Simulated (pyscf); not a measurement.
Elementary routes open to F–C•(F)–O–SiH₃ + HF in the gas phase (doublet surface):
A. F–C(F)(F)–O–SiH₃ + H• (F–H broken; C–F formed)
B. HO–SiH₃ + F–C•(F)–F (C–O, F–H broken; H–O, C–F formed)

Structures and frequencies: ωB97X-D3(BJ)/def2-SVP in PySCF.

### Question
Rank the routes by free-energy barrier at 900 K, lowest first, for ωB97M-D3(BJ)/def2-TZVP energies (ideal gas, 1 atm, RRHO with modes under 100 cm⁻¹ raised to 100, one conformer, R ln 2 for chiral ones without a mode under 150 cm⁻¹).

### Answer
A (307.0 kJ/mol), B (372.8 kJ/mol)

Route A is the fastest of these, ahead of the next by 65.8 kJ/mol. Of the two routes, the more stable products are those of B (ΔG = +3.2 kJ/mol), whose barrier is 65.8 kJ/mol higher: the kinetic and the thermodynamic product differ. At 298 K A is still the fastest. B: On the reactant side the descent ends in a complex (not fully relaxed), 17.5 kJ/mol under the separated species and 280.8 kJ/mol under the saddle at ωB97X-D3(BJ)/def2-TZVP. Under both saddles lies the exit to O=C(F)–F + SiH₃• + HF (no saddle counted: cutting one bond, which may have a small barrier of its own, costs +93.9 kJ/mol in electronic energy at ωB97M-D3(BJ), without zero-point or thermal terms). Only these routes are compared; each barrier is that of the saddle found, and lower ones may exist.
